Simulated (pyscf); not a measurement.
Structures and frequencies: ωB97X-D3(BJ)/def2-SVP in PySCF.

Q: What is the homolytic dissociation enthalpy (298 K, ωB97M-D3(BJ)/def2-TZVP) of the Cr–H bond of O=CrH(=O)–Cl, to [O=Cr(=O)–Cl]• + H•?

A: Cr–H to [O=Cr(=O)–Cl]• + H•: 47.2 kcal/mol. The 7 functionals that were run give +36.6 (M06-2X) to +54.8 kcal/mol (PBE). The radicals are drawn with the spin at the cut bond; how far it spreads was not checked. O=CrH(=O)–Cl lies 48.9 kcal/mol over its isomer O=Cr(OH)–Cl [triplet] (electronic energy, ωB97M-D3(BJ)/def2-TZVP). Other isomers of [O=Cr(=O)–Cl]• were not searched in full and may lie lower. Open-shell species with a d-block atom are single-reference here; other states, and whether the spin sits on metal or ligand, were not checked.
